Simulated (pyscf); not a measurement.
Structures and frequencies: ωB97X-D3(BJ)/def2-SVP in PySCF.

### Question
For the elementary gas-phase step HO–Ti(F)(F)–F (SMILES [OH][Ti]([F])([F])[F]) + H₂ (SMILES [H][H]) → H₂O (SMILES O) + F–TiH(F)–F (SMILES [F][TiH]([F])[F]) (singlet surface; O–Ti, H–H broken, H–O, H–Ti formed), what barrier and reaction energy does ωB97M-D3(BJ)/def2-TZVP give, measured from the separated reactants?

### Answer
ΔE‡ = 1.60 eV, ΔE = +1.39 eV. Zero-point energy shifts the barrier by +0.15 eV. It is a four-centre exchange, with an imaginary mode of 1282i cm⁻¹. On the product side the descent ends in an adduct with a O–Ti contact, 0.67 eV under the separated species and 0.78 eV under the saddle at ωB97X-D3(BJ)/def2-TZVP. What is counted as broken (O–Ti) persists as a longer contact in the product adduct; parting that adduct is a step of its own. At the saddle there is also a short H–Ti contact that neither side keeps. This is the saddle that the search found; another between the same sides may lie lower.
